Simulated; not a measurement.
Program: an electronic-structure code. Geometries: PBE0-D4/def2-TZVP. ΔE: electronic, gas phase. CBS: MP2 limit from def2 TZ/QZ plus the TZ coupled-cluster correction, frozen cores. This one scheme is used for every species. One conformer a species, not always the lowest.

Consider the hydrogenolysis of a C–C bond: `CC(F)CCl` + H₂ → `CCF` + `CCl`.

```csv
species,CCSD/def2-TZVPP energy (Eh)
`CC(F)CCl`,-677.14520
H₂,-1.17233
`CCF`,-178.78980
`CCl`,-499.54515
```

Task: Work out ΔE.

Result: ΔE = (-178.78980) + (-499.54515) − (-677.14520) − (-1.17233) = -0.01742 Eh = -45.7 kJ/mol. CCSD(T)/CBS gives -38.9 kJ/mol.

Largest T1 diagnostic among the species: 0.010.

The D4 term adds +12.0 kJ/mol with B3LYP and +6.6 kJ/mol with PBE0; it sums over pairs of atoms, weighted by their polarisabilities, and B3LYP, whose exchange is more repulsive, gets the larger term. In def2-TZVPP, CCSD(T) changes the Hartree–Fock value by +27.0 kJ/mol (the triples alone add +5.6 kJ/mol) and MP2 changes it by +31.6 kJ/mol.

B3LYP here is the variant with VWN-RPA as its local correlation; programs differ in this.

Wall-clock times of runs on species here (2 to 11 atoms): PBE0-D4/def2-TZVPP single point (4 runs), 0.05 to 2.9 s each on 2 to 4 threads; PBE0-D4/def2-TZVP vibrational analysis (3 runs), 0.15 to 30 s each on 2 threads. The processor was Arm Neoverse V2 (where recorded). Some hosts were shared with other jobs. The program was a development build.
